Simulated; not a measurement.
We consider rock-salt SrSe, described by PBE (plane waves, PAW).

A relaxed, unreconstructed slab of the (100) face has 8 atoms, two equal faces of 19.818 Å² each and an energy of -36068.9344 eV. A bulk cell of 4 atoms with the same orientation and in-plane k mesh has -18034.8884 eV. Energies are extrapolated to zero smearing.

Run with plane-wave cutoff 500 eV, 6×6×1 k mesh (along the axes of the cell as run), gaussian smearing 0.02 eV, scalar-relativistic PAW data made under PBE.

Worked out: γ = (E_slab − N E_bulk per atom)/2A = [-36068.9344 − 8 × (-18034.8884/4)]/(2 × 19.818) = 0.0213 eV/Å². With 16.022 J/m² per eV/Å² this is 0.34 J/m², or 0.42 eV per surface cell and face.
